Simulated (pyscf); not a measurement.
`[CH3][N]([CH3])[SiH3]` + `[H]` [doublet] → `[SiH3]` [doublet] + `[CH3][NH][CH3]`, a substitution at N (doublet surface; N–Si broken, H–N formed). Optimised with ωB97X-D3(BJ)/def2-SVP in PySCF. Energies in kcal/mol from the separated reactants.

Small-basis levels: PySCF, no dispersion term, spherical d functions. AM1 to PM7: differences of heats of formation from MOPAC, which are fitted to 298 K values and so differ in kind from electronic energies by zero-point and thermal terms. Open shells are spin-unrestricted. 

| level | barrier | reaction energy |
|---|---|---|
| HF/STO-3G | 64.2 | -9.5 |
| HF/6-31G* | 41.6 | -7.4 |
| BP86/6-31G* | 4.8 | -14.5 |
| PBE/6-31G* | 7.1 | -10.8 |
| B3LYP/STO-3G | 27.6 | -10.6 |
| B3LYP/def2-SVP | 12.8 | -12.2 |
| PM6 | -7.0 | +4.4 |
| ωB97M-D3(BJ)/def2-TZVP | 15.1 | -6.0 |

Against the last row the barrier runs from -22.0 (PM6) to +49.2 kcal/mol (HF/STO-3G). At PM6 this geometry lies under both the reactants and the products, so the entry may be no barrier of that level: it is a single point on another level's saddle. ωB97M-D3(BJ)/def2-TZVP has limits of its own. On the product side the descent ends in a complex, 7.9 kcal/mol under the separated species and 29.7 kcal/mol under the saddle at ωB97X-D3(BJ)/def2-TZVP. At ωB97X-D3(BJ)/def2-TZVP the barrier from the zero used here is 18.0 kcal/mol. The same reactants have a lower exit, to H₃C–N(CH₃)–SiH₂• + H₂ (barrier +3.6 kcal/mol at ωB97M-D3(BJ)/def2-TZVP, against +15.1 kcal/mol here). H₃C–NH–CH₃ lies 7.8 kcal/mol over its isomer H₃C–CH₂–NH₂ (electronic energy, ωB97M-D3(BJ)/def2-TZVP). One saddle was located; it need not be the lowest between these sides. The angle at the attacked N is 120°.
